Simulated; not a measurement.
The multiplicity was assumed; other spin states weren't computed.

B3LYP has the VWN-RPA correlation part, as in Gaussian. 

## H18MnN6 (charge +2) (charge 2, multiplicity 6)

These are B3LYP-D3(BJ)/def2-TZVP // PBE-D3(BJ)/def2-SVP values and carry that method's errors.

* **highest occupied spin orbital**: -13.75 eV
* **charge on the central atom (Mulliken)**: 1.06 e
* **total energy**: -1490.2313 Ha
* **cost**: about 80 core-seconds (a rough figure)

```xyz
25

Mn    -0.0001     0.0000    -0.0001
N      2.3296    -0.0585     0.0655
H      2.7792     0.8303     0.3395
H      2.7106    -0.7471     0.7348
H      2.7879    -0.3028    -0.8275
N      0.0718     2.3296    -0.0532
H      0.3548     2.7759     0.8345
H      0.7364     2.7103    -0.7464
H     -0.8219     2.7915    -0.2886
N     -0.0546     0.0663     2.3296
H      0.8358     0.3375     2.7778
H     -0.7403     0.7381     2.7113
H     -0.3012    -0.8258     2.7887
N     -2.3299    -0.0651     0.0563
H     -2.7884     0.8288     0.2971
H     -2.7786    -0.3421    -0.8320
H     -2.7115    -0.7321     0.7467
N      0.0529    -2.3297    -0.0687
H      0.2993    -2.7895     0.8230
H     -0.8378    -2.7772    -0.3402
H      0.7383    -2.7113    -0.7409
N     -0.0699     0.0573    -2.3296
H      0.8224     0.3011    -2.7898
H     -0.3453    -0.8315    -2.7784
H     -0.7397     0.7461    -2.7093
```
Charge +2, spin multiplicity 6.
